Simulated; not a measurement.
Input file:

```yaml
crystal:
  periodic: [false, false, false]
  atoms:
    - {symbol: Al, position_ang: [-1.072818, 0.000000, 0.000000]}
    - {symbol: H, position_ang: [-1.865742, 1.373384, 0.000000]}
    - {symbol: H, position_ang: [-1.865742, -1.373384, 0.000000]}
    - {symbol: H, position_ang: [1.208182, 0.000000, 0.000000]}
    - {symbol: N, position_ang: [2.248182, 0.000000, 0.000000]}
basis:
  gaussian: {orbitals: def2-SVP, point_charges: [{charge: -1.00, position_ang: [5.555, 0.156, 0.794]}]}
magnetization: {spin_polarized: false, initial_magnetization: 3}
correlation: {method: bccd, electrons: outside_noble_gas, diis_vectors: 2}
output: {forces: true}
```

```sh
$ dft run in.yaml --threads 1 --pin off --events-out ev --progress --plain --max-ram 2393MiB
```

(1) Roughly how long does this take on 1 thread of Arm Neoverse V2, shared host, and how much host memory?

```
459 factors; integrals over basis functions are off by at most 9.3e-4 eV
mean field evaluation 1: about -8103.3740 eV, gradient 1.1e1 eV
mean field evaluation 2: about -8103.3966 eV, gradient 1.1e1 eV
mean field evaluation 4: about -8104.2369 eV, gradient 2.3e0 eV
mean field evaluation 8: about -8104.3309 eV, gradient 8.1e-2 eV
mean field evaluation 16: about -8104.1689 eV, gradient 3.9e0 eV
mean field evaluation 32: about -8103.7433 eV, gradient 5.1e0 eV
mean field evaluation 64: about -8100.6939 eV, gradient 6.7e-1 eV
mean field evaluation 96: about -8102.7216 eV, gradient 2.6e-1 eV
mean field -8104.33102038 eV, -297.8286716863 hartree, gradient 2.7e-6 eV, S^2 3.750000; 4 other end points of the search recorded, 0 dependent functions left out
determinant -8104.33102038 eV, -297.8286716863 hartree, with singles and doubles -8110.04277412 eV, -298.0385747646 hartree
determinant -8102.71673674 eV, -297.7693478565 hartree, with singles and doubles -8108.66327174 eV, -297.9878789870 hartree
6 core orbitals not correlated: weight in the atoms' cores, before any rotation towards them, 1.000 or more for the frozen orbitals, at most 0.000 for the correlated occupied ones
reference -8104.33102038 eV, -297.8286716863 hartree; 7, 4 occupied and 34, 37 virtual orbitals, 459 factors
second order -4.54392385 eV of doubles, -0.14254417 eV of singles
cycle   1  -5.71341530 eV  change   -1.7e-3 eV  update   5.1e-3
cycle   2  -5.71128282 eV  change    2.1e-3 eV  update   2.0e-3
cycle   3  -5.70999059 eV  change    1.3e-3 eV  update   1.1e-3
cycle   4  -5.70982677 eV  change    1.6e-4 eV  update   4.3e-4
cycle   5  -5.70988930 eV  change   -6.3e-5 eV  update   2.2e-4
cycle   6  -5.70989521 eV  change   -5.9e-6 eV  update   1.2e-4
cycle   7  -5.70992755 eV  change   -3.2e-5 eV  update   6.0e-5
cycle   8  -5.70994964 eV  change   -2.2e-5 eV  update   3.5e-5
cycle   9  -5.70995864 eV  change   -9.0e-6 eV  update   2.0e-5
cycle  10  -5.70996120 eV  change   -2.6e-6 eV  update   1.3e-5
cycle  11  -5.70996262 eV  change   -1.4e-6 eV  update   8.9e-6
cycle  12  -5.70996216 eV  change    4.6e-7 eV  update   5.3e-6
cycle  13  -5.70996146 eV  change    7.0e-7 eV  update   3.2e-6
cycle  14  -5.70996090 eV  change    5.7e-7 eV  update   1.8e-6
cycle  15  -5.70996068 eV  change    2.2e-7 eV  update   1.0e-6
cycle  16  -5.70996065 eV  change    2.7e-8 eV  update   7.1e-7
the calculation of the forces begins
mean field evaluation 128: about -8104.3310 eV, gradient 2.7e-6 eV
Total energy: -8110.04098103 eV, -298.0385088697 hartree
Atom 0 at    -1.072818     0.000000     0.000000 Å, force    -0.045332     0.004424    -0.018029 eV/Å
Atom 1 at    -1.865742     1.373384     0.000000 Å, force    -0.207163     0.073837     0.009859 eV/Å
Atom 2 at    -1.865742    -1.373384     0.000000 Å, force    -0.209017    -0.077468     0.010157 eV/Å
Atom 3 at     1.208182     0.000000     0.000000 Å, force    -1.009448     0.013738     0.067941 eV/Å
Atom 4 at     2.248182     0.000000     0.000000 Å, force     1.356573    -0.024944    -0.125557 eV/Å
Dipole moment:     0.028160     0.005467     0.029125 e Å
```

Forces (eV/Å):
```
Al  -0.045  0.004 -0.018
H   -0.207  0.074  0.010
H   -0.209 -0.077  0.010
H   -1.009  0.014  0.068
N    1.357 -0.025 -0.126
```

Results:

(1) 5.5 s wall and 0.19 GiB.
